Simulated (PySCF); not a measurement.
Lewis adducts of Al(H)3. Isolated molecules, 0 K electronic values unless said otherwise. One relaxed conformer stands for each flexible species; it need not be the lowest. Strings in code marks are SMILES.

Calculation: B3LYP-D3(BJ)/def2-TZVP // B3LYP-D3(BJ)/def2-SVP in PySCF 2.14.0. B3LYP has the VWN-RPA correlation part, as in Gaussian. Excitations are Tamm–Dancoff values on a coarser integration grid. The basis has no diffuse functions, so Rydberg states are missing or too high.

```json
[
 {"species": "free base NH3 (`N`)", "dipole moment (D)": "1.78", "S1–T1 gap (TDA) (eV)": "–", "S1 excitation (TDA) (eV)": "–"},
 {"species": "adduct with H2O ([Al(H)3(H2O)])", "dipole moment (D)": "–", "S1–T1 gap (TDA) (eV)": "0.20", "S1 excitation (TDA) (eV)": "5.33"},
 {"species": "free base H2O", "dipole moment (D)": "2.10", "S1–T1 gap (TDA) (eV)": "–", "S1 excitation (TDA) (eV)": "–"},
 {"species": "adduct with O(CH3)2 ([Al(H)3(O(CH3)2)])", "dipole moment (D)": "–", "S1–T1 gap (TDA) (eV)": "…", "S1 excitation (TDA) (eV)": "6.14"}
]
```

Q: Complete the blanks.

A: 
- adduct with O(CH3)2 ([Al(H)3(O(CH3)2)]), S1–T1 gap (TDA) (eV): 0.34
